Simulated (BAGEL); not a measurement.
# HF/STO-3G (density fitting with cc-pvqz-jkfit) run of C2H2Cl2 (cis-1,2-Dichloroethene)

Aim: the vertical singlet–triplet gap of C2H2Cl2 (cis-1,2-Dichloroethene) at HF/STO-3G (density fitting with cc-pvqz-jkfit), from 2 runs. 

Program for the calculation: BAGEL 1.2.2.

2 further runs of the same task are left out: 2 set aside as unsound or not needed.

## 1. Starting point

C2H2Cl2 has 6 atoms, charge 0, and is taken as a singlet. As SMILES, `Cl/C=C\Cl`. The coordinates come from a PBE0-D4/def2-TZVP relaxation.

Bond lengths: Cl1–C2 1.705 Å, C2–C3 1.324 Å, C3–Cl4 1.705 Å, C2–H5 1.082 Å, C3–H6 1.082 Å. Angles: Cl1–C2–C3 124.9°, C2–C3–Cl4 124.9°, Cl1–C2–H5 114.8°, C3–C2–H5 120.4°, C2–C3–H6 120.4°, Cl4–C3–H6 114.8°.

## 2. A single-point energy at HF/STO-3G (density fitting with cc-pvqz-jkfit)

calc.json reads:

```json
{ "bagel": [

{
  "title": "molecule",
  "basis": "sto-3g",
  "df_basis": "cc-pvqz-jkfit",
  "angstrom": true,
  "geometry": [
    { "atom": "Cl", "xyz": [    0.715370,   -1.874620,   -0.448160 ] },
    { "atom": "C", "xyz": [    0.641760,   -0.223420,   -0.028920 ] },
    { "atom": "C", "xyz": [   -0.475600,    0.475660,    0.100770 ] },
    { "atom": "Cl", "xyz": [   -2.046720,   -0.146510,   -0.127570 ] },
    { "atom": "H", "xyz": [    1.602850,    0.246110,    0.133560 ] },
    { "atom": "H", "xyz": [   -0.437660,    1.522780,    0.370320 ] }
  ]
},
{
  "title": "hf",
  "charge": 0
},
{
  "title": "print",
  "file": "orbitals.molden",
  "orbitals": true
}

]}
```

Run with:

```
BAGEL_NUM_THREADS=1 BAGEL calc.json > calc.out
```

The log of the run:

```text
* using 1 threads per process

  ===============================================================
  ===============================================================

  *** Geometry ***

  { "atom" : "Cl", "xyz" : [      1.351853,     -3.542518,     -0.846900 ] },
  { "atom" : "C", "xyz" : [      1.212751,     -0.422203,     -0.054651 ] },
  { "atom" : "C", "xyz" : [     -0.898754,      0.898867,      0.190428 ] },
  { "atom" : "Cl", "xyz" : [     -3.867740,     -0.276864,     -0.241072 ] },
  { "atom" : "H", "xyz" : [      3.028948,      0.465080,      0.252392 ] },
  { "atom" : "H", "xyz" : [     -0.827058,      2.877637,      0.699803 ] },

  Number of auxiliary basis functions:      610

  Since a DF basis is specified, we compute 2- and 3-index integrals:
    o Being stored without compression. Storage requirement is 0.004 GB

  Number of basis functions:       30
  Number of electrons      :       48

    * METHOD: MOLECULE                             0.32

  *** RHF ***

  === Nuclear Repulsion ===
   186.1164050353

      * DIIS with orbital gradients will be used.

  === RHF iteration (sto-3g) ===
      0       -985.00072540          0.01267881           0.04
      1       -985.06611027          0.00334963           0.04
      2       -985.07035139          0.00075669           0.04
      3       -985.07071366          0.00009841           0.04
      4       -985.07072025          0.00001584           0.04
      5       -985.07072042          0.00000167           0.04
      6       -985.07072042          0.00000013           0.04
      7       -985.07072042          0.00000002           0.04
      8       -985.07072042          0.00000000           0.04
    * SCF iteration converged.

    * Permanent dipole moment:
           (   -0.592921,    -0.900109,    -0.256401) a.u.

    * METHOD: HF                                   0.43

    * METHOD: PRINT                                0.00

  ===============================================================
```

It took 0.91 s on 1 thread of Arm Neoverse V2, shared host.

## 3. The triplet, same level

calc.json reads:

```json
{ "bagel" : [

{
  "title" : "molecule",
  "basis" : "sto-3g",
  "df_basis" : "cc-pvqz-jkfit",
  "angstrom" : true,
  "geometry" : [
    { "atom" : "Cl", "xyz" : [       0.715370,      -1.874620,      -0.448160 ] },
    { "atom" : "C", "xyz" : [       0.641760,      -0.223420,      -0.028920 ] },
    { "atom" : "C", "xyz" : [      -0.475600,       0.475660,       0.100770 ] },
    { "atom" : "Cl", "xyz" : [      -2.046720,      -0.146510,      -0.127570 ] },
    { "atom" : "H", "xyz" : [       1.602850,       0.246110,       0.133560 ] },
    { "atom" : "H", "xyz" : [      -0.437660,       1.522780,       0.370320 ] }
  ]
},

{
  "title" : "uhf",
  "nopen" : 2
},

{
  "title" : "print",
  "file" : "orbitals.molden",
  "orbitals" : true
}

]}
```

Run with:

```
BAGEL_NUM_THREADS=1 BAGEL calc.json > calc.out
```

The log of the run:

```text
* using 1 threads per process

  ===============================================================
  ===============================================================

  *** Geometry ***

  { "atom" : "Cl", "xyz" : [      1.351853,     -3.542518,     -0.846900 ] },
  { "atom" : "C", "xyz" : [      1.212751,     -0.422203,     -0.054651 ] },
  { "atom" : "C", "xyz" : [     -0.898754,      0.898867,      0.190428 ] },
  { "atom" : "Cl", "xyz" : [     -3.867740,     -0.276864,     -0.241072 ] },
  { "atom" : "H", "xyz" : [      3.028948,      0.465080,      0.252392 ] },
  { "atom" : "H", "xyz" : [     -0.827058,      2.877637,      0.699803 ] },

  Number of auxiliary basis functions:      610

  Since a DF basis is specified, we compute 2- and 3-index integrals:
    o Being stored without compression. Storage requirement is 0.004 GB

  Number of basis functions:       30
  Number of electrons      :       48

    * METHOD: MOLECULE                             0.32

  *** Open-shell HF ***

  === Nuclear Repulsion ===
   186.1164050353

      * DIIS with orbital gradients will be used.

  === UHF iteration (sto-3g) ===
      0       -984.87975753          0.02188725           0.08
      1       -984.93355023          0.00621022           0.08
      2       -984.93979304          0.00245080           0.08
      3       -984.94109443          0.00112604           0.08
      4       -984.94191151          0.00025890           0.08
      5       -984.94199646          0.00002259           0.08
      6       -984.94200285          0.00000699           0.08
      7       -984.94200450          0.00000227           0.08
      8       -984.94200500          0.00000091           0.08
      9       -984.94200510          0.00000008           0.08
     10       -984.94200510          0.00000003           0.08
     11       -984.94200510          0.00000001           0.08
     12       -984.94200510          0.00000000           0.08
    * SCF iteration converged.

    * S^2 (UHF) is 2.0267

    * Permanent dipole moment:
           (   -0.575340,    -0.873416,    -0.248799) a.u.

    * METHOD: UHF                                  1.07

    * METHOD: PRINT                                0.00

  ===============================================================
```

It took 1.6 s on 1 thread of Arm Neoverse V2, shared host.

## 4. Summary of results

Level: HF/STO-3G (density fitting with cc-pvqz-jkfit).

| quantity | value |
| --- | --- |
| singlet: total energy | -985.07072 Eh |
| singlet: dipole moment | 2.82 D |
| singlet: HOMO energy | -8.85 eV |
| singlet: LUMO energy | 6.90 eV |
| singlet: HOMO–LUMO gap | 15.76 eV |
| triplet: total energy | -984.94201 Eh |
| triplet: dipole moment | 2.73 D |
| triplet: ⟨S²⟩ | 2.027 |
| vertical energy of the triplet above the singlet | 3.503 eV |

At this shape the triplet lies 3.50 eV (81 kcal/mol) above the singlet. In a minimal basis such a difference can be off by several eV, whatever the method.
